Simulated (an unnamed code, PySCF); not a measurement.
Species: CH8OSi2, net charge 0, singlet state. SMILES: C[SiH2]O[SiH3]
Coordinates optimised at B3LYP-D3(BJ)/def2-TZVP (unnamed code):
```
O
Si 1 1.6350
Si 1 1.6426 2 147.99
H 2 1.4788 1 108.37 3 -180.00
H 2 1.4822 4 109.45 1 -120.37
H 2 1.4822 4 109.45 5 -119.26
H 3 1.4842 1 109.05 2 59.08
H 3 1.4842 7 108.37 1 118.59
C 3 1.8611 7 110.64 8 121.47
H 9 1.0916 3 110.92 7 -179.92
H 9 1.0916 10 108.21 3 121.88
H 9 1.0927 10 108.11 11 116.87
```
Charge 0, spin multiplicity 1.


Quantity: enthalpy of formation at 298 K (from the atomisation energy, B3LYP-D3(BJ)/def2-TZVP harmonic zero-point and thermal terms from PySCF, and the atoms' enthalpies of formation in the G2/97 table, which holds older values for B and Si; no spin-orbit terms, and no core term in the frozen-core levels), in kJ/mol. Correlated levels leave the core frozen unless marked. Open shells are spin-unrestricted. Spin-orbit coupling is left out. No relativistic terms. The coupled-cluster limit lacks core correlation, which all-electron functionals hold. CBS(X,Y): correlation extrapolated as X^-3; Hartree-Fock from the larger set. The bracket is a focal-point correction in the basis named.

```
level                                                                 program  enthalpy of formation at 298 K (kJ/mol)  minus last row
-------------------------------------------------------------  --------------  ---------------------------------------  --------------
SVWN5/def2-TZVPD                                                      unnamed                                   -863.7          -426.7
revPBE-D3(BJ)/def2-TZVPD                                      unnamed + dftd3                                   -302.8           134.2
revPBE-D4/def2-TZVPD                                          unnamed + dftd4                                   -315.3           121.7
r2SCAN/def2-TZVPD                                                     unnamed                                   -404.6            32.4
B3LYP/def2-TZVPD                                                      unnamed                                   -376.5            60.5
PBE0/6-31G*                                                           unnamed                                   -296.0           141.0
r2SCANh-D4/def2-TZVPD                                         unnamed + dftd4                                   -395.6            41.4
r2SCAN0/def2-TZVPD                                                    unnamed                                   -368.4            68.6
wB97X-V/def2-TZVPD                                                    unnamed                                   -436.5             0.5
wB97X/def2-TZVPD                                                      unnamed                                   -416.2            20.8
B2PLYP-D4/def2-TZVPD                                          unnamed + dftd4                                   -373.1            63.9
MP2/cc-pV(D+d)Z                                                       unnamed                                    -98.1           338.9
RI-MP2/aug-cc-pV(T+d)Z                                                unnamed                                   -365.3            71.7
RI-MP2/cc-pV(T+d)Z                                                    unnamed                                   -341.9            95.1
RI-MP2/CBS(cc-pV(T+d)Z,cc-pV(Q+d)Z)                                   unnamed                                   -454.1           -17.1
CCSD/cc-pV(D+d)Z                                                      unnamed                                    -56.4           380.6
CCSD/CBS(aug-cc-pV(T+d)Z,aug-cc-pV(Q+d)Z)                             unnamed                                   -394.7            42.3
CCSD/CBS(cc-pV(T+d)Z,cc-pV(Q+d)Z)                                     unnamed                                   -394.2            42.8
CCSD(T)/aug-cc-pV(D+d)Z                                               unnamed                                   -130.5           306.5
RI-MP2/CBS(cc-pV(T+d)Z,cc-pV(Q+d)Z)+[CCSD(T)-MP2]/cc-pV(T+d)Z         unnamed                                   -436.9             0.1
CCSD(T)/CBS(aug-cc-pV(T+d)Z,aug-cc-pV(Q+d)Z)                          unnamed                                   -437.0             0.0
```
